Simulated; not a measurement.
Level of theory: B3LYP-D3(BJ)/def2-TZVP. In this run the bonds changed from the drawn structure [CH]1C[CH]C1. No frequencies were computed at this level; a stability line speaks of the orbitals, not of the geometry.

Input:
```yaml
crystal:
  periodic: [false, false, false]
  atoms:
    - { symbol: C, position_ang: [0.243322, -1.134736, 0.166045] }
    - { symbol: C, position_ang: [1.0138, 0.183672, 0.101718] }
    - { symbol: C, position_ang: [-0.173589, 0.682097, -0.714989] }
    - { symbol: C, position_ang: [-0.985688, -0.225633, 0.208425] }
    - { symbol: H, position_ang: [0.28866, -1.624776, -0.82412] }
    - { symbol: H, position_ang: [1.009045, 0.748505, 1.060862] }
    - { symbol: H, position_ang: [1.966575, 0.116265, -0.42217] }
    - { symbol: H, position_ang: [-0.4135, 1.744026, -0.577069] }
    - { symbol: H, position_ang: [-1.890612, -0.650581, -0.239277] }
    - { symbol: H, position_ang: [-1.058013, 0.161162, 1.240575] }
basis:
  gaussian: { orbitals: def2-tzvp }
hamiltonian:
  xc: b3lyp
  dispersion: d3bj
relax:
  max_steps: 150
```

Output:

```
Functional definition: B3LYP
984 factors; their error is unknown
mean field evaluation 1: about -4228.2721 eV, gradient 7.0e1 eV
mean field evaluation 2: about -4193.0834 eV, gradient 1.3e2 eV
mean field evaluation 4: about -4230.2749 eV, gradient 5.5e1 eV
mean field evaluation 8: about -4240.6253 eV, gradient 6.6e-1 eV
mean field evaluation 16: about -4240.5919 eV, gradient 1.6e-2 eV
mean field -4240.59193499 eV, -155.8388792345 hartree, gradient 4.1e-5 eV, S^2 0.000000; 0 other end points of the search recorded, 0 dependent functions left out
reference -4240.59218856 eV, -155.8388885530 hartree; 15, 15 occupied and 145, 145 virtual orbitals, 984 factors
relax step   1: F+E_penalty+E_count = -4240.89963396 eV  Δ(F+E_penalty+E_count) = +0.000e0 eV  max|allowed force component| = 4.205e0 eV/Å  Δτ_max = 0.0000 Å  (37 SCF iters, accepted)
these checks for a lower state are left out or cut short: starts, cluster_reference, orbital_swaps, neighbouring_geometries, increment
984 factors; their error is unknown
mean field evaluation 32: about -4242.4993 eV, gradient 7.0e-6 eV
mean field -4242.49926595 eV, -155.9089723545 hartree, gradient 7.6e-6 eV, S^2 0.000000; 0 other end points of the search recorded, 0 dependent functions left out
reference -4242.49951603 eV, -155.9089815448 hartree; 15, 15 occupied and 145, 145 virtual orbitals, 984 factors
relax step   2: F+E_penalty+E_count = -4242.78239765 eV  Δ(F+E_penalty+E_count) = -1.883e0 eV  max|allowed force component| = 3.317e0 eV/Å  Δτ_max = 0.1948 Å  (37 SCF iters, accepted)
these checks for a lower state are left out or cut short: starts, cluster_reference, orbital_swaps, neighbouring_geometries, increment
984 factors; their error is unknown
mean field -4243.87663460 eV, -155.9595897186 hartree, gradient 9.2e-6 eV, S^2 0.000000; 0 other end points of the search recorded, 0 dependent functions left out
reference -4243.87688238 eV, -155.9595988244 hartree; 15, 15 occupied and 145, 145 virtual orbitals, 984 factors
relax step   3: F+E_penalty+E_count = -4244.15733439 eV  Δ(F+E_penalty+E_count) = -1.375e0 eV  max|allowed force component| = 2.900e0 eV/Å  Δτ_max = 0.1947 Å  (36 SCF iters, accepted)
these checks for a lower state are left out or cut short: starts, cluster_reference, orbital_swaps, neighbouring_geometries, increment
984 factors; their error is unknown
mean field -4244.72280381 eV, -155.9906858636 hartree, gradient 2.3e-5 eV, S^2 0.000000; 0 other end points of the search recorded, 0 dependent functions left out
reference -4244.72305289 eV, -155.9906950171 hartree; 15, 15 occupied and 145, 145 virtual orbitals, 984 factors
relax step   4: F+E_penalty+E_count = -4245.00091559 eV  Δ(F+E_penalty+E_count) = -8.436e-1 eV  max|allowed force component| = 2.194e0 eV/Å  Δτ_max = 0.1959 Å  (35 SCF iters, accepted)
these checks for a lower state are left out or cut short: starts, cluster_reference, orbital_swaps, neighbouring_geometries, increment
984 factors; their error is unknown
mean field -4245.05045953 eV, -156.0027269893 hartree, gradient 2.3e-5 eV, S^2 0.000000; 0 other end points of the search recorded, 0 dependent functions left out
reference -4245.05070781 eV, -156.0027361133 hartree; 15, 15 occupied and 145, 145 virtual orbitals, 984 factors
relax step   5: F+E_penalty+E_count = -4245.32975954 eV  Δ(F+E_penalty+E_count) = -3.288e-1 eV  max|allowed force component| = 1.506e0 eV/Å  Δτ_max = 0.2000 Å  (30 SCF iters, accepted)
these checks for a lower state are left out or cut short: starts, cluster_reference, orbital_swaps, neighbouring_geometries, increment
984 factors; their error is unknown
mean field -4245.16376666 eV, -156.0068909492 hartree, gradient 1.9e-5 eV, S^2 0.000000; 0 other end points of the search recorded, 0 dependent functions left out
reference -4245.16401374 eV, -156.0069000295 hartree; 15, 15 occupied and 145, 145 virtual orbitals, 984 factors
relax step   6: F+E_penalty+E_count = -4245.44297869 eV  Δ(F+E_penalty+E_count) = -1.132e-1 eV  max|allowed force component| = 5.837e-1 eV/Å  Δτ_max = 0.1019 Å  (29 SCF iters, accepted)
these checks for a lower state are left out or cut short: starts, cluster_reference, orbital_swaps, neighbouring_geometries, increment
984 factors; their error is unknown
mean field evaluation 64: about -4245.2030 eV, gradient 2.5e0 eV
mean field -4245.19183587 eV, -156.0079224740 hartree, gradient 2.1e-5 eV, S^2 0.000000; 0 other end points of the search recorded, 0 dependent functions left out
reference -4245.19208096 eV, -156.0079314807 hartree; 15, 15 occupied and 145, 145 virtual orbitals, 984 factors
relax step   7: F+E_penalty+E_count = -4245.47145218 eV  Δ(F+E_penalty+E_count) = -2.847e-2 eV  max|allowed force component| = 2.405e-1 eV/Å  Δτ_max = 0.0464 Å  (31 SCF iters, accepted)
these checks for a lower state are left out or cut short: starts, cluster_reference, orbital_swaps, neighbouring_geometries, increment
984 factors; their error is unknown
mean field -4245.11138224 eV, -156.0049658576 hartree, gradient 2.1e-5 eV, S^2 0.000000; 0 other end points of the search recorded, 0 dependent functions left out
reference -4245.11162668 eV, -156.0049748404 hartree; 15, 15 occupied and 145, 145 virtual orbitals, 984 factors
relax step   8: F+E_penalty+E_count = -4245.39213129 eV  Δ(F+E_penalty+E_count) = +7.932e-2 eV  max|allowed force component| = 6.664e-1 eV/Å  Δτ_max = 0.1533 Å  (29 SCF iters, rejected (line search))
these checks for a lower state are left out or cut short: starts, cluster_reference, orbital_swaps, neighbouring_geometries, increment
984 factors; their error is unknown
mean field -4245.20070676 eV, -156.0082484730 hartree, gradient 2.1e-5 eV, S^2 0.000000; 0 other end points of the search recorded, 0 dependent functions left out
reference -4245.20095145 eV, -156.0082574652 hartree; 15, 15 occupied and 145, 145 virtual orbitals, 984 factors
relax step   9: F+E_penalty+E_count = -4245.48095495 eV  Δ(F+E_penalty+E_count) = -9.503e-3 eV  max|allowed force component| = 2.982e-2 eV/Å  Δτ_max = 0.0475 Å  (29 SCF iters, accepted)
these checks for a lower state are left out or cut short: starts, cluster_reference, orbital_swaps, neighbouring_geometries, increment
984 factors; their error is unknown
mean field -4245.20089906 eV, -156.0082555401 hartree, gradient 2.1e-5 eV, S^2 0.000000; 0 other end points of the search recorded, 0 dependent functions left out
reference -4245.20114394 eV, -156.0082645390 hartree; 15, 15 occupied and 145, 145 virtual orbitals, 984 factors
relax step  10: F+E_penalty+E_count = -4245.48114193 eV  Δ(F+E_penalty+E_count) = -1.870e-4 eV  max|allowed force component| = 1.481e-2 eV/Å  Δτ_max = 0.0076 Å  (29 SCF iters, accepted)
these checks for a lower state are left out or cut short: starts, cluster_reference, orbital_swaps, neighbouring_geometries, increment
984 factors; their error is unknown
mean field evaluation 96: about -4245.2009 eV, gradient 1.2e-2 eV
mean field -4245.20092503 eV, -156.0082564945 hartree, gradient 2.1e-5 eV, S^2 0.000000; 0 other end points of the search recorded, 0 dependent functions left out
reference -4245.20116995 eV, -156.0082654951 hartree; 15, 15 occupied and 145, 145 virtual orbitals, 984 factors
relax step  11: F+E_penalty+E_count = -4245.48116071 eV  Δ(F+E_penalty+E_count) = -1.877e-5 eV  max|allowed force component| = 5.323e-3 eV/Å  Δτ_max = 0.0018 Å  (31 SCF iters, accepted)
984 factors; their error is unknown
mean field -4245.20092503 eV, -156.0082564945 hartree, gradient 2.1e-5 eV, S^2 0.000000; 1 other end points of the search recorded, 0 dependent functions left out
reference -4245.20116995 eV, -156.0082654951 hartree; 15, 15 occupied and 145, 145 virtual orbitals, 984 factors
Total energy: -4245.48140563 eV, -156.0185639661 hartree
Atom 0 at     0.150289    -0.763359    -0.222322 Å, force     0.001073    -0.005323    -0.001729 eV/Å
Atom 1 at     1.115766     0.279530     0.240567 Å, force    -0.002336     0.000215     0.004522 eV/Å
Atom 2 at    -0.168309     0.674032    -0.414830 Å, force    -0.001460     0.004716    -0.002801 eV/Å
Atom 3 at    -1.098520    -0.193996     0.369576 Å, force     0.002857     0.001104     0.004019 eV/Å
Atom 4 at     0.273409    -1.539278    -0.957966 Å, force    -0.000378     0.001093     0.000836 eV/Å
Atom 5 at     1.242115     0.450656     1.309077 Å, force    -0.000943    -0.000313    -0.000317 eV/Å
Atom 6 at     2.022853     0.402660    -0.341240 Å, force    -0.000581    -0.000459    -0.002573 eV/Å
Atom 7 at    -0.338019     1.218895    -1.327353 Å, force     0.000364    -0.000954     0.001005 eV/Å
Atom 8 at    -2.035489    -0.465195    -0.104779 Å, force     0.000538    -0.000255    -0.002665 eV/Å
Atom 9 at    -1.164094    -0.063944     1.449270 Å, force     0.000866     0.000176    -0.000297 eV/Å
Dipole moment:    -0.004182    -0.020719    -0.147813 e Å
```

Cost: around 40 core-seconds (rough).
